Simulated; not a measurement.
Input:
A basis named .json is the Basis Set Exchange file of that set.

Input:
```yaml
crystal:
  periodic: [false, false, false]
  atoms:
    - {symbol: B, position_ang: [-0.00000000, -0.00000000, -0.19866434]}
    - {symbol: H, position_ang: [0.00000000, 0.00000000, 0.99332168]}
basis:
  gaussian:
    orbitals: def2-TZVPPD.json
    fitting: {mean_field: def2-universal-jkfit, correlation: def2-TZVPPD-RIFIT.json}
magnetization: {spin_polarized: true, initial_magnetization: 2}
correlation: {method: mp2, electrons: outside_noble_gas}
```

Problem. Predict the final energy.

Solution. -25.16740 Eh (RI-MP2/def2-TZVPPD). The basis has 54 functions.

This is an excited triplet: at this geometry the singlet lies 1.31 eV lower at CCSD(T)/CBS(aug-cc-pVTZ,aug-cc-pVQZ).
